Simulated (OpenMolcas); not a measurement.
# MgH (SMILES [MgH]), step by step

Aim: the energy (UHF/STO-3G), then the energy (CASSCF(3,3)/STO-3G), then the energy (CASPT2(3,3)/STO-3G), then a single-point energy (SC-NEVPT2(3,3)/STO-3G), then a single-point energy (MRCI(3,3)/STO-3G) of MgH. 

Program for the calculation: OpenMolcas 26.06.

## (1) The structure to begin with

MgH: 2 atoms, total charge 0, spin state doublet. As SMILES, `[MgH]`. The Mg1–H2 distance was set to 2.179 Å, away from the relaxed value.

Bond lengths: Mg1–H2 2.179 Å.

## (2) The energy at UHF/STO-3G (run 1)

File input.xyz:

```xyz
2

Mg    -1.114047     0.365759    -0.578602
H      0.742670    -0.243830     0.385720
```

File step1.inp:

```
* HMg Hartree-Fock

&GATEWAY
  BasLib = $CurrDir
  Coord = input.xyz
  Basis = STO-3G
  Group = NoSym

&SEWARD

&SCF
  UHF
  Spin = 2
  Scramble = 0.25
  PrOrbitals = 1 1
```

The basis set STO-3G is read from a file made from the Basis Set Exchange's data (not shown).

Command:

```
export MOLCAS_MEM=1860
pymolcas step1.inp > step1.log
```

The log of the run:

```text
--- Start Module: gateway ---
[...]
--- Stop Module: gateway /rc=_RC_ALL_IS_WELL_ ---
--- Start Module: seward ---
[...]
      Basis functions           10
--- Stop Module: seward /rc=_RC_ALL_IS_WELL_ ---
--- Start Module: scf ---
[...]
       Convergence after  14 Iterations
[...]
::    Total SCF energy                               -197.5135896973
[...]
      Total spin, S                                     0.5365389740
[...]
      Total electronic charge=   13.000000
      Total            charge=   -0.000000
[...]
      Dipole Moment (debye):
      Origin of the operator (angstrom)=   -1.0392    0.3412   -0.5397
                   X= -2.8199E+00               Y=  9.2583E-01               Z= -1.4646E+00           Total=  3.3097E+00
      Quadrupole Moment (debye*angstrom):
[...]
--- Stop Module: scf /rc=_RC_ALL_IS_WELL_ ---
[...]
```

Wall time 1.8 s (1 thread of Arm Neoverse V1, shared host); peak memory 0.37 GiB.

## (3) The energy at CASSCF(3,3)/STO-3G (run 2)

input.xyz is that of step 2.

File step2.inp:

```
>>> EXPORT MOLCAS_PRINT=2

&GATEWAY
  BASLIB=$CurrDir
  COORD=input.xyz
  BASIS=STO-3G
  GROUP=NoSym

&SEWARD

&RASSCF
  FILEORB=$CurrDir/step1.UnaOrb
  SPIN=2
  NACTEL=3 0 0
  INACTIVE=5
  RAS2=3
  ORBLISTING=Nothing
```

The basis set STO-3G is read from a file made from the Basis Set Exchange's data (not shown).

Command:

```
export MOLCAS_MEM=1860
pymolcas step2.inp > step2.log
```

The log of the run:

```text
--- Start Module: gateway ---
[...]
--- Stop Module: gateway /rc=_RC_ALL_IS_WELL_ ---
--- Start Module: seward ---
[...]
      Basis functions           10
--- Stop Module: seward /rc=_RC_ALL_IS_WELL_ ---
--- Start Module: rasscf ---
[...]
      Number of active orbitals                  3
[...]
      Spin quantum number                      0.5
[...]
      Active orbitals                            3
[...]
      Number of CSFs                             8
[...]
      Number of root(s) required                 1
[...]
      Convergence after  6 iterations
[...]
      printout of CI-coefficients larger than  0.05 for root  1
      energy=    -197.530867
      conf/sym  111     Coeff  Weight
             1  2u0   0.97783 0.95616
             4  udu  -0.15705 0.02467
             6  uud  -0.09025 0.00815
             8  0u2   0.09227 0.00851
      Natural orbitals and occupation numbers for root  1
      sym 1:   1.945427   1.002193   0.052379
      ************************************************************************************************************************
      *                                                    Final results                                                     *
[...]
::    RASSCF root number  1 Total energy:   -197.53086730
[...]
      Total electronic charge=   13.000000
      Total            charge=   -0.000000
[...]
      Dipole Moment (debye):
      Origin of the operator (angstrom)=   -1.0392    0.3412   -0.5397
                   X= -2.6253E+00               Y=  8.6190E-01               Z= -1.3635E+00           Total=  3.0812E+00
      Quadrupole Moment (debye*angstrom):
[...]
--- Stop Module: rasscf /rc=_RC_ALL_IS_WELL_ ---
[...]
```

Wall time 1.6 s (1 thread of Arm Neoverse V1, shared host); peak memory 0.37 GiB.

## (4) The energy at CASPT2(3,3)/STO-3G (run 3)

input.xyz is that of step 3.

File step3.input:

```
&GATEWAY
  BasLib=$CurrDir
  Coord=input.xyz
  Basis=STO-3G
  Group=NoSym

&SEWARD

&RASSCF
  FileOrb=$CurrDir/step2.RasOrb
  Spin=2
  Nactel=3 0 0
  Inactive=5
  Ras2=3
  OrbListing=Nothing

&CASPT2
  Imaginary=0.1
  Frozen=1
```

The basis set STO-3G is read from a file made from the Basis Set Exchange's data (not shown).

Command:

```
export MOLCAS_MEM=1860
pymolcas step3.input > step3.log
```

The log of the run:

```text
--- Start Module: gateway ---
[...]
--- Stop Module: gateway /rc=_RC_ALL_IS_WELL_ ---
[...]
      Basis functions           10
[...]
--- Start Module: rasscf ---
[...]
      Number of active orbitals                  3
[...]
      Spin quantum number                      0.5
[...]
      Active orbitals                            3
[...]
      Number of CSFs                             8
[...]
      Number of root(s) required                 1
[...]
      Convergence after  4 iterations
[...]
      printout of CI-coefficients larger than  0.05 for root  1
      energy=    -197.530867
      conf/sym  111     Coeff  Weight
             1  2u0   0.97783 0.95616
             4  udu  -0.15705 0.02467
             6  uud  -0.09025 0.00815
             8  0u2   0.09227 0.00851
      Natural orbitals and occupation numbers for root  1
      sym 1:   1.945427   1.002193   0.052379
      ************************************************************************************************************************
      *                                                    Final results                                                     *
[...]
::    RASSCF root number  1 Total energy:   -197.53086730
[...]
      Total electronic charge=   13.000000
      Total            charge=   -0.000000
[...]
      Dipole Moment (debye):
      Origin of the operator (angstrom)=   -1.0392    0.3412   -0.5397
                   X= -2.6253E+00               Y=  8.6191E-01               Z= -1.3635E+00           Total=  3.0812E+00
      Quadrupole Moment (debye*angstrom):
[...]
--- Stop Module: rasscf /rc=_RC_ALL_IS_WELL_ ---
--- Start Module: caspt2 ---
[...]
      E2 (Variational):          -0.0230085043
      Total energy:            -197.5538758074
[...]
      Reference weight:           0.99216
[...]
::    CASPT2 Root  1     Total energy:   -197.55387581
[...]
```

Wall time 1.7 s (1 thread of Arm Neoverse V1, shared host); peak memory 0.37 GiB.

## (5) A single-point energy at SC-NEVPT2(3,3)/STO-3G (run 4)

input.xyz is that of step 4.

File step4.inp:

```
* HMg NEVPT2

&GATEWAY
 BasLib=$CurrDir
 Coord=input.xyz
 Basis=STO-3G
 Group=NoSym

&SEWARD

&RASSCF
 FileOrb=$CurrDir/step2.RasOrb
 Spin=2
 Nactel=3 0 0
 Inactive=5
 Ras2=3
 OrbListing=Nothing

&CASPT2
 SC-NEVPT2
 Frozen=1
```

The basis set STO-3G is read from a file made from the Basis Set Exchange's data (not shown).

Command:

```
export MOLCAS_MEM=1860
pymolcas step4.inp > step4.log
```

The log of the run:

```text
--- Start Module: gateway ---
[...]
--- Stop Module: gateway /rc=_RC_ALL_IS_WELL_ ---
[...]
      Basis functions           10
[...]
--- Start Module: rasscf ---
[...]
      Number of active orbitals                  3
[...]
      Spin quantum number                      0.5
[...]
      Active orbitals                            3
[...]
      Number of CSFs                             8
[...]
      Number of root(s) required                 1
[...]
      Convergence after  4 iterations
[...]
      printout of CI-coefficients larger than  0.05 for root  1
      energy=    -197.530867
      conf/sym  111     Coeff  Weight
             1  2u0   0.97783 0.95616
             4  udu  -0.15705 0.02467
             6  uud  -0.09025 0.00815
             8  0u2   0.09227 0.00851
      Natural orbitals and occupation numbers for root  1
      sym 1:   1.945427   1.002193   0.052379
      ************************************************************************************************************************
      *                                                    Final results                                                     *
[...]
::    RASSCF root number  1 Total energy:   -197.53086730
[...]
      Total electronic charge=   13.000000
      Total            charge=   -0.000000
[...]
      Dipole Moment (debye):
      Origin of the operator (angstrom)=   -1.0392    0.3412   -0.5397
                   X= -2.6253E+00               Y=  8.6191E-01               Z= -1.3635E+00           Total=  3.0812E+00
      Quadrupole Moment (debye*angstrom):
[...]
--- Stop Module: rasscf /rc=_RC_ALL_IS_WELL_ ---
[...]
      E2 (Variational):          -0.0216800949
[...]
      E2 (Variational):          -0.0216605678
      Total energy:            -197.5525278709
[...]
      Reference weight:           0.99384
[...]
::    SC-NEVPT2 Root  1     Total energy:   -197.55252787
[...]
```

Run time: 1.8 s. Hardware: 1 thread of Arm Neoverse V1, shared host; peak memory 0.37 GiB.

## (6) A single-point energy at MRCI(3,3)/STO-3G (run 5)

input.xyz is that of step 5.

File step5.inp:

```
* HMg MRCI

&GATEWAY
 BasLib=$CurrDir
 Coord=input.xyz
 Basis=STO-3G
 Group=NoSym

&SEWARD

&RASSCF
 FileOrb=$CurrDir/step2.RasOrb
 Spin=2
 Nactel=3 0 0
 Inactive=5
 Ras2=3
 OrbListing=Nothing

&MOTRA
 LumOrb
 Frozen=1

&GUGA
 Electrons=11
 Spin=2
 Inactive=4
 Active=3
 CIAll=1

&MRCI
 SDCI
```

The basis set STO-3G is read from a file made from the Basis Set Exchange's data (not shown).

Command:

```
export MOLCAS_MEM=1860
pymolcas step5.inp > step5.log
```

The log of the run:

```text
--- Start Module: gateway ---
[...]
      Basis functions           10
[...]
      Number of active orbitals                  3
[...]
      Spin quantum number                      0.5
[...]
      Active orbitals                            3
[...]
      Number of CSFs                             8
[...]
      Number of root(s) required                 1
[...]
      Convergence after  4 iterations
[...]
      printout of CI-coefficients larger than  0.05 for root  1
      energy=    -197.530867
      conf/sym  111     Coeff  Weight
             1  2u0   0.97783 0.95616
             4  udu  -0.15705 0.02467
             6  uud  -0.09025 0.00815
             8  0u2   0.09227 0.00851
      Natural orbitals and occupation numbers for root  1
      sym 1:   1.945427   1.002193   0.052379
      ************************************************************************************************************************
      *                                                    Final results                                                     *
[...]
::    RASSCF root number  1 Total energy:   -197.53086730
[...]
      Dipole Moment (debye):
      Origin of the operator (angstrom)=   -1.0392    0.3412   -0.5397
                   X= -2.6253E+00               Y=  8.6191E-01               Z= -1.3635E+00           Total=  3.0812E+00
      Quadrupole Moment (debye*angstrom):
[...]
--- Start Module: guga ---
[...]
       (But an ACPF correction will be computed)
       USE THE DEFAULT ACPF G-VALUE GFAC=  0.18181818181818182
[...]
                      CI ENERGY:  -197.55958916
[...]
                ACPF CORRECTION:    -0.00048068
[...]
      Total electronic charge=   13.000000
      Total            charge=   -0.000000
[...]
     ACPF CORRECTION:     -0.00048068
[...]
  CI State   1     Total energy:   -197.55958916     QDav:     -0.00058969     QACPF:     -0.00048068
[...]
```

Wall time 1.9 s (1 thread of Arm Neoverse V1, shared host); peak memory 0.37 GiB.

## (7) What came out

| quantity | value |
| --- | --- |
| run 1, UHF/STO-3G: total energy | -197.51359 Eh |
| run 1, UHF/STO-3G: dipole moment | 3.31 D |
| run 1, UHF/STO-3G: HOMO energy (highest over α and β) | -2.66 eV |
| run 1, UHF/STO-3G: LUMO energy (lowest over α and β) | 8.70 eV |
| run 1, UHF/STO-3G: ⟨S²⟩ | 0.824 |
| run 2, CASSCF(3,3)/STO-3G: total energy | -197.53087 Eh |
| run 2, CASSCF(3,3)/STO-3G: dipole moment (CASSCF density) | 3.08 D |
| run 3, CASPT2(3,3)/STO-3G: total energy | -197.55388 Eh |
| run 3, CASPT2(3,3)/STO-3G: dipole moment (CASSCF density) | 3.08 D |
| run 4, SC-NEVPT2(3,3)/STO-3G: total energy | -197.55253 Eh |
| run 4, SC-NEVPT2(3,3)/STO-3G: dipole moment (CASSCF density) | 3.08 D |
| run 5, MRCI(3,3)/STO-3G: total energy | -197.55959 Eh |
| run 5, MRCI(3,3)/STO-3G: dipole moment (CASSCF density) | 3.08 D |
